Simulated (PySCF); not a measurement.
# From a raw peak list to a structure

Formula C₅H₈. The spectrum was simulated from the full spin Hamiltonian at 300 MHz with 1.0 Hz Lorentzian lines, from shifts rounded to 0.01 ppm and J to 0.1 Hz, couplings under 1 Hz left out.

Maxima in Hz from TMS (height), grouped by integral:
1H: 2013.1 (20), 2001.7 (46), 1995.1 (22), 1990.4 (28), 1983.7 (49), 1972.4 (31)
1H: 1934.4 (5), 1933.4 (6), 1932.2 (13), 1931.3 (14), 1930.0 (14), 1929.1 (13), 1927.9 (6), 1926.9 (5), 1923.0 (4), 1922.0 (5), 1920.8 (10), 1919.8 (11), 1918.6 (15), 1917.7 (17), 1916.6 (20), 1915.6 (20), 1914.4 (18), 1913.4 (17), 1912.2 (8), 1911.2 (6), 1907.3 (5), 1906.2 (6), 1905.1 (12), 1904.1 (13), 1902.9 (13), 1901.9 (13), 1900.8 (6), 1899.7 (5)
1H: 1816.6 (9), 1809.3 (16), 1808.5 (25), 1800.3 (29), 1792.7 (25), 1784.6 (20), 1776.5 (7)
1H: 1600.7 (20), 1599.4 (32), 1598.2 (33), 1597.0 (21), 1582.8 (19), 1581.4 (30), 1580.2 (31), 1578.9 (19)
1H: 1556.6 (32), 1546.4 (25), 1545.3 (31), 1544.2 (25)
3H: 561.5 (52), 560.1 (100), 559.3 (87), 558.9 (87), 558.0 (100), 556.6 (54), 553.4 (54), 552.0 (99), 551.1 (86), 550.7 (86), 549.9 (98), 548.5 (51)

[PySCF 2.14: J: B3LYP/pcJ-1 (without the spin–dipole term); NMR shieldings at CAM-B3LYP/pcSseg-2/GIAO; PBE0-D3(BJ)/def2-SVP structure; single conformer; no solvent; non-relativistic Hamiltonian; fast rotation and ring inversion assumed for equivalent nuclei]

References, each an isolated molecule treated in the same way: 1H vs TMS.

Question: Analyse the multiplets.

Answer: 1H NMR (300 MHz, computed): δ 6.64 (dt, J = 18.1, 11.5 Hz, 1H), 6.39 (m, 1H), 5.99 (dqt, J = 15.8, 8.2, 1.0 Hz, 1H), 5.30 (d of sext, J = 18.1, 1.4 Hz, 1H), 5.17 (d of sept, J = 11.4, 1.4 Hz, 1H), 1.85 (ddt, J = 8.2, 2.3, 1.4 Hz, 3H). These are first-order names from the parameters used; overlap and second-order distortion can hide them in the list.

Question: What is the compound?

Answer: SMILES C=C/C=C/C.

Atoms are numbered as in `[CH2:1]=[CH:2]/[CH:3]=[CH:4]/[CH3:5]`. Each H is labelled by its parent atom. Ha(C1) is cis to C3; Hb(C1) is trans to C3.

1. δ 6.64: H(C2), hydrogen on an alkene CH, coupled to Ha(C1) (18.1 Hz), H(C3) and Hb(C1) (11.5 Hz).
2. δ 6.39: H(C3), hydrogen on an alkene CH, coupled to H(C4) (15.8 Hz), H(C2) (11.5 Hz), H(C5) (2.3 Hz), Hb(C1) (1.1 Hz).
3. δ 5.99: H(C4), hydrogen on an alkene CH, coupled to H(C3) (15.8 Hz), H(C5) (8.2 Hz), Hb(C1) and Ha(C1) (1.0 Hz).
4. δ 5.30: Ha(C1), hydrogen on a terminal =CH2 carbon, coupled to H(C2) (18.1 Hz), Hb(C1) and H(C5) and H(C4) (1.4 Hz).
5. δ 5.17: Hb(C1), hydrogen on a terminal =CH2 carbon, coupled to H(C2) (11.4 Hz), Ha(C1) and H(C5) and H(C3) and H(C4) (1.4 Hz).
6. δ 1.85: H(C5), hydrogen on an allylic methyl carbon, coupled to H(C4) (8.2 Hz), H(C3) (2.3 Hz), Hb(C1) and Ha(C1) (1.4 Hz).

This is the structure that produced the data.

Multiplet labels drop couplings under 1 Hz and merge nearly equal ones. Unscaled 3J(H,H) at this level run about 10 % above measured values.

Wall times with 13 atoms in the input: B3LYP/pcJ-1 indirect spin-spin coupling, 31 s; CAM-B3LYP/pcSseg-2 NMR shielding, 64 s. They ran on one thread (processor not recorded). This isn't a like-for-like benchmark.
